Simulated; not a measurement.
Trial structure: Ammonia, multiplicity 3.

```xyz
4

N      0.0372    -0.0037     0.2693
H     -0.5872    -0.7683    -0.0864
H     -0.3664     0.8915    -0.0989
H      0.9163    -0.1195    -0.0840
```
Charge 0, spin multiplicity 3.

Calculation: PBE/def2-TZVP, unrestricted as run.

After 5 energy evaluations the energy has fallen by 27.1 kcal/mol and the intended bonds are there. The end point (C2v): first-order saddle, 120i cm⁻¹. The lowest imaginary mode moves mainly H3, H2, H4.
Displaced along the imaginary mode, the structure relaxes by a further 10.8 kcal/mol and now it ends as a complex of H2N + H (closest contact N1···H2 3.1 Å). No longer counted as bonds: N1–H2 (1.12 → 3.08 Å). The end point (Cs): minimum of the loosely bound pieces.

Final geometry:
```xyz
4

N      0.2128     0.4059     0.0167
H     -1.2655    -2.2899    -0.0710
H     -0.0616     1.4068     0.0467
H      1.2497     0.4592     0.0080
```

At this level the state lies 112.5 kcal/mol above the end found at multiplicity 1. At the end point <S²> = 2.00. At the end point: Which piece holds the spin is not read from the run. At the end point: Distances between the pieces and their soft modes are only loosely converged. Bonds are judged by distance (1.2 times the sum of covalent radii, 1.32 for bridging hydrogen, 1.5 where pieces are held stiffly; atoms across a flat four-ring of two O, N, S or halogen bridges, and doubly bridged s-block atoms, are not joined).
